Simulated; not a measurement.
Reaction (substitution at a C–C bond): `CCC(C)N` + H₂S → `CC(N)S` + ethane

Computed with an electronic-structure code on PBE0-D4/def2-TZVP structures; ΔE is electronic, products minus reactants. CCSD(T)/CBS is the MP2 limit (def2-TZVPP, def2-QZVPP) plus CCSD(T) − MP2 in def2-TZVPP, frozen cores. This one scheme is used for every species. DFT in def2-TZVPP. HSE06 is defined as in plane-wave codes. Each species was taken in one conformer, which may not be the lowest.

Task: Is it downhill or uphill in electronic energy at CCSD(T)/CBS, and by how much? (An estimate is asked.)

Result: Computed: Uphill: ΔE = +14.9 kJ/mol.

Task: What do these levels give: PBE-D4, B97M-V, HSE06-D4, revPBE, r2SCANh, HSE06, CAM-B3LYP, LC-ωPBE, RPA@PBE/def2-TZVPP, HF/def2-SVP, HF/CBS(def2), MP2/CBS(def2)? (Best estimate.)

Result: the program gave: PBE-D4 8.1, B97M-V 13.5, HSE06-D4 10.9, revPBE 2.1, r2SCANh 10.9, HSE06 9.1, CAM-B3LYP 12.0, LC-ωPBE 12.9, RPA@PBE/def2-TZVPP 18.1, HF/def2-SVP 20.5, HF/CBS(def2) 11.6, MP2/CBS(def2) 12.5 kJ/mol.

Task: What do rigid-rotor, harmonic-oscillator terms from PBE0-D4/def2-TZVP frequencies (298.15 K, 1 bar) make of the CCSD(T)/CBS value? (An estimate is asked.)

Result: Computed: ΔZPE = +6.3 kJ/mol, ΔH = +20.0 kJ/mol, ΔS = 2 J/(mol·K), ΔG = +19.5 kJ/mol.

Largest T1 diagnostic among the species: 0.010.

Leaving LDA and LC-ωPBE aside and taking each functional with its dispersion term where it has one, the values, not all of them listed here, spread over 7.5 kJ/mol, from BLYP-D4 to ωB97M-V. LDA lies +10.2 kJ/mol from PBE without D4. At CCSD(T), def2-SVP lies +10.1 kJ/mol from the extrapolated value and def2-TZVPP +2.6 kJ/mol.

Wall-clock times of runs on species here (3 to 16 atoms): BLYP-D4/def2-TZVPP single point (4 runs), 0.2 to 3.4 s each; LC-wPBE/def2-TZVPP single point (2 runs), 3.7 to 4.2 s each; PBE0-D4/def2-TZVP relaxation (4 runs), 0.6 to 32 s each; CCSD(T)/def2-TZVPP single point (4 runs), 0.3 s to 11 min each. They ran on 2 to 4 threads of Arm Neoverse V1 or Intel Xeon Platinum 8375C (where recorded). Some hosts were shared, and the program was a development build.
